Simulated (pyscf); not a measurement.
F–CH(F)–Cl (SMILES FC(F)Cl) → HF (SMILES F) + F–C:–Cl (SMILES F[C]Cl) [singlet], a 1,1-elimination (singlet surface; C–F, C–H broken, F–H formed). Optimised with ωB97X-D3(BJ)/def2-SVP in PySCF. Correlated levels are frozen-core, on RHF or UHF. ΔMP2 is the change of the MP2 total energy from the triple- to the quadruple-zeta basis. Energies in kcal/mol from the reactant's lowest minimum found.

Small-basis levels: PySCF, no dispersion term, spherical d functions. AM1 to PM7: differences of heats of formation from MOPAC. Cost: rough CPU time at the saddle relative to B3LYP/6-31G*, from one job on a shared machine.

| level | barrier | reaction energy | cost |
|---|---|---|---|
| SVWN5/6-31G* | 73.2 | +90.8 | 1 |
| B3LYP/3-21G | 76.7 | +86.3 | 0.8 |
| B3LYP/LANL2DZ | 69.1 | +69.1 | 0.9 |
| M06-2X/6-31G* | 86.7 | +77.9 | 3 |
| PBE/def2-SVP | 67.8 | +73.2 | 1 |
| B3LYP/def2-SVP | 75.1 | +71.3 | 1 |
| AM1 | 101.0 | +40.7 | – |
| CCSD(T)/def2-TZVPP + ΔMP2(QZVPP) | 76.2 | +60.8 | – |

Against the last row the barrier runs from -8.4 (PBE/def2-SVP) to +24.7 kcal/mol (AM1). At SVWN5/6-31G*, B3LYP/3-21G, PBE/def2-SVP the saddle lies under the separated products. That alone doesn't rule out a barrier, since the path ends in a bound complex. All rows are single points on the ωB97X-D3(BJ)/def2-SVP geometries, so no level's own saddle was sought. CCSD(T)/def2-TZVPP + ΔMP2(QZVPP) has limits of its own. On the product side the descent ends in a complex, 8.0 kcal/mol under the separated species and 19.1 kcal/mol under the saddle at ωB97X-D3(BJ)/def2-TZVP. One saddle was located; it need not be the lowest between these sides. The CCSD(T) − MP2 part came from the unnamed code, without density fitting, on the same reference.
